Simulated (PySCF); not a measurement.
Isomers of C5H11P, from PBE0-D3(BJ)/def2-SVP geometry optimisation, gas phase in PySCF 2.14.0. One conformer each, no zero-point energy, no frequencies.

Problem. Which isomer lies lowest at this level?
A. `[CH3:1][CH2:2][PH:3][CH:4]1[CH2:5][CH2:6]1` with C1–C2–P3–C4 168°, C2–P3–C4–C5 -64°: A = 6960, B = 1454, C = 1320 MHz, dipole 1.35 D
B. `[CH3:1][CH2:2][CH2:3][P:4]1[CH2:5][CH2:6]1` with C1–C2–C3–P4 -67°, C2–C3–P4–C5 151°: A = 5479, B = 1748, C = 1572 MHz, dipole 1.26 D
C. `[CH2:1]=[CH:2][CH2:3][PH:4][CH2:5][CH3:6]` with C1–C2–C3–P4 -112°, C2–C3–P4–C5 171°, C3–P4–C5–C6 -169°: A = 9574, B = 1092, C = 1076 MHz, dipole 1.31 D

Solution. B. That is `CCCP1CC1`, 7.5 kcal/mol below the next.

```
  SMILES                               mapped SMILES      E (Eh)  relative (kcal/mol)  relative (kJ/mol)  dipole (D)
CCCP1CC1  [CH3:1][CH2:2][CH2:3][P:4]1[CH2:5][CH2:6]1  -537.87927                  0.0                0.0        1.26
 C=CCPCC   [CH2:1]=[CH:2][CH2:3][PH:4][CH2:5][CH3:6]  -537.86731                  7.5               31.4        1.31
CCPC1CC1  [CH3:1][CH2:2][PH:3][CH:4]1[CH2:5][CH2:6]1  -537.86621                  8.2               34.3        1.35
```

Time and hardware: 3 timed runs behind this (PBE0-D3(BJ)/def2-SVP geometry optimisation; inputs of 17 atoms) took 24 to 58 s of wall time each, on one thread of various AMD EPYC, Arm Neoverse and Intel Xeon processors. The hosts were shared with other jobs, which can slow a run.
